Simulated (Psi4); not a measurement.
# SF (SMILES F[S]): UBP86/6-31G(d) (density fitting with cc-pvtz-jkfit, spherical functions, sweep point 4)

What is the vertical electron affinity of SF at UBP86/6-31G* (density fitting with cc-pvtz-jkfit, spherical functions, sweep point 4)? 

The results are computed with Psi4 1.11.

## 1. The system as given

SF: 2 atoms, total charge 0, spin state doublet. As SMILES, `F[S]`. The coordinates come from a GFN2-xTB relaxation.

Bond lengths: F1–S2 1.627 Å.

## 2. The energy at UBP86/6-31G(d) (density fitting with cc-pvtz-jkfit, spherical functions, sweep point 4)

calc.in

```
memory 1.6 GB

molecule geom {
  0 2
  F      0.000000     0.000000     0.000000
  S      0.000000     0.000000     1.626530
  symmetry c1
}

set {
  basis                6-31G*
  reference            uks
  puream               true
  scf_type             df
  dft_radial_points    99
  dft_spherical_points 590
  df_basis_scf         cc-pvtz-jkfit
  maxiter              150
}

energy_value, wavefunction = energy('bp86', return_wfn=True)
print_variables()
```

Command:

```
$ psi4 -i calc.in -o calc.out -n 1
```

calc.out (excerpt; [...] marks lines left out):

```text
[...]
  Running in c1 symmetry.
[...]
  Nuclear repulsion =   46.849131793744959
[...]
  Multiplicity = 2
[...]
  Nalpha       = 13
  Nbeta        = 12
[...]
    Number of basis functions: 32
[...]
   @DF-UKS iter   1:  -497.94892916581887   -1.90140e-01   6.78295e-03 DIIS/ADIIS
[...]
   @DF-UKS iter   8:  -497.96843323902971   -1.09127e-08   6.88192e-07 DIIS
[...]
   @S^2 Observed:                7.515594217E-01
[...]
    Orbital Energies [Eh]
    ---------------------
    Alpha Occupied:
       1A    -88.185418     2A    -24.339676     3A     -7.756792
       4A     -5.783864     5A     -5.781418     6A     -5.763465
       7A     -1.130165     8A     -0.657710     9A     -0.449359
      10A     -0.423256    11A     -0.402388    12A     -0.260395
      13A     -0.220711
    Alpha Virtual:
      14A     -0.097429    15A      0.224420    16A      0.292855
      17A      0.313439    18A      0.315704    19A      0.597360
      20A      0.632364    21A      0.650873    22A      0.652458
      23A      0.804984    24A      1.161495    25A      1.168556
[...]
  @DF-UKS Final Energy:  -497.96843323902971
   => Energetics <=
    Nuclear Repulsion Energy =             46.8491317937449594
    One-Electron Energy =                -781.9974392551943083
    Two-Electron Energy =                 273.3233946761604898
    DFT Exchange-Correlation Energy =     -36.1435204537408481
    Empirical Dispersion Energy =           0.0000000000000000
    VV10 Nonlocal Energy =                  0.0000000000000000
    Total Energy =                       -497.9684332390297072
[...]
 Multipole Moments:
 ------------------------------------------------------------------------------------
     Multipole            Electronic (a.u.)      Nuclear  (a.u.)        Total (a.u.)
 ------------------------------------------------------------------------------------
 L = 1.  Multiply by 2.5417464519 to convert [e a0] to [Debye]
 Dipole X            :         -0.0000000            0.0000000           -0.0000000
 Dipole Y            :          0.0000000            0.0000000            0.0000000
 Dipole Z            :         -0.7096406            0.9784726            0.2688320
 Magnitude           :                                                    0.2688320
[...]
```

It took 3.3 s on 1 thread of Intel Xeon Platinum 8488C (Sapphire Rapids), shared host; peak memory 0.29 GiB.

## 3. The singlet anion, same level

input.in

```
memory 1600 mb

molecule mol {
  -1 1
  F      0.000000     0.000000     0.000000
  S      0.000000     0.000000     1.626530
  symmetry c1
}

set {
  reference rks
  puream true
  scf_type df
  dft_radial_points 99
  dft_spherical_points 590
  df_basis_scf cc-pvtz-jkfit
}

e_tot, wfn = energy("bp86/6-31G*", return_wfn=True)
```

Command:

```
$ psi4 -i input.in -o input.out -n 1
```

input.out (excerpt; [...] marks lines left out):

```text
[...]
  Running in c1 symmetry.
[...]
  Nuclear repulsion =   46.849131793744959
[...]
  Multiplicity = 1
[...]
  Nalpha       = 13
  Nbeta        = 13
[...]
    Number of basis functions: 32
[...]
   @DF-RKS iter   1:  -497.91639282502263   -1.57603e-01   1.30034e-02 DIIS/ADIIS
[...]
   @DF-RKS iter   8:  -498.02292217714643   -2.41818e-09   1.78847e-07 DIIS
[...]
    Orbital Energies [Eh]
    ---------------------
    Doubly Occupied:
       1A    -87.826076     2A    -24.005329     3A     -7.397068
       4A     -5.427333     5A     -5.409922     6A     -5.409922
       7A     -0.807863     8A     -0.315973     9A     -0.125228
      10A     -0.093699    11A     -0.093699    12A      0.095769
      13A      0.095769
[...]
  @DF-RKS Final Energy:  -498.02292217714643
   => Energetics <=
    Nuclear Repulsion Energy =             46.8491317937449594
    One-Electron Energy =                -790.3687989190268581
    Two-Electron Energy =                 281.9699762162726984
    DFT Exchange-Correlation Energy =     -36.4732312681372264
    Empirical Dispersion Energy =           0.0000000000000000
    VV10 Nonlocal Energy =                  0.0000000000000000
    Total Energy =                       -498.0229221771464267
[...]
 Multipole Moments:
 ------------------------------------------------------------------------------------
     Multipole            Electronic (a.u.)      Nuclear  (a.u.)        Total (a.u.)
 ------------------------------------------------------------------------------------
 L = 1.  Multiply by 2.5417464519 to convert [e a0] to [Debye]
 Dipole X            :         -0.0000000            0.0000000           -0.0000000
 Dipole Y            :          0.0000000            0.0000000            0.0000000
 Dipole Z            :         -1.5068215            0.9784726           -0.5283489
 Magnitude           :                                                    0.5283489
[...]
```

Wall time 3 s (1 thread of Intel Xeon Platinum 8488C (Sapphire Rapids), shared host); peak memory 0.29 GiB.

## 4. Results

At UBP86/6-31G* (density fitting with cc-pvtz-jkfit, spherical functions, sweep point 4):

| quantity | value |
| --- | --- |
| doublet SF: total energy | -497.96843 Eh |
| doublet SF: dipole moment | 0.68 D |
| doublet SF: HOMO energy (highest over α and β) | -5.71 eV |
| doublet SF: LUMO energy (lowest over α and β) | -5.54 eV |
| doublet SF: ⟨S²⟩ | 0.752 |
| singlet anion: total energy | -498.02292 Eh |
| singlet anion: HOMO energy | 2.61 eV |
| singlet anion: LUMO energy | 5.87 eV |
| singlet anion: HOMO–LUMO gap (to an unbound level, set by the basis) | 3.27 eV |
| vertical electron affinity (to the singlet anion) | 1.483 eV |

What this shows: At fixed nuclei the extra electron is bound by 1.48 eV (143 kJ/mol). The basis has no diffuse functions, so the error can be as large as this value. The HOMO (singlet anion) lies at positive energy, 2.61 eV, as semi-local functionals often give for anions; only total energies tell whether the electron is bound.
